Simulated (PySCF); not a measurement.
Gas-phase reaction: 5 CCl + 3 C3H7 (n-propyl) ⇌ 5 C2H3Cl + C4H6 (cyclic)

Energies from PySCF (xtb for GFN2), thermal terms from the rigid-rotor harmonic-oscillator model, ideal gas at 1 bar. † marks an energy on the PBE0/def2-TZVP geometry and frequencies; other levels use their own. MP2 freezes the core. 6-31G* has spherical d functions here. Open shells (unrestricted): CCl (multiplicity 2, electronic degeneracy 4), C3H7 (n-propyl) (multiplicity 2); the rest are closed-shell singlets. GFN2 has no spin-polarisation term. Spin-orbit splitting is ignored; it lowers the true energy and changes the entropy of CCl. B3LYP is the form with VWN-RPA correlation. No R ln 2 is added for the mirror-image form of C3H7 (n-propyl). MP2 isn't extrapolated to the basis-set limit; its ΔH°(298 K) is -2300.0 kJ in def2-SVP and -2321.0 kJ in def2-TZVPP. The harmonic model lacks anharmonicity and excited electronic states, which grow with temperature; levels with a mode under 35 cm⁻¹ are left out. Internal rotation in C3H7 (n-propyl) is treated as a harmonic vibration of one conformer, which makes the entropy rough. Warning, point group unlike the PBE0 one: C3H7 (n-propyl) (GFN2-xTB).

ΔH° and ΔS° at 298 K: B3LYP/6-31G* -2138 kJ, -406 J/K; GFN2-xTB -2553 kJ, -424 J/K; HF/6-31G* -1636 kJ, -405 J/K; MP2/def2-TZVPP† -2321 kJ, -410 J/K.

Q: With the heat capacities included, give log10 K (1 bar) at 800, 1400, 1800, 2000, 2500 K from B3LYP/6-31G*, GFN2-xTB, HF/6-31G*, MP2/def2-TZVPP†.

A: 
```tsv
T (K)	B3LYP/6-31G*	GFN2-xTB	HF/6-31G*	MP2/def2-TZVPP†
800	117.8	144.1	84.9	129.5
1400	57.6	72.5	38.6	64.2
1800	39.8	51.3	24.9	44.9
2000	33.6	43.9	20.1	38.1
2500	22.4	30.6	11.5	26.0
```
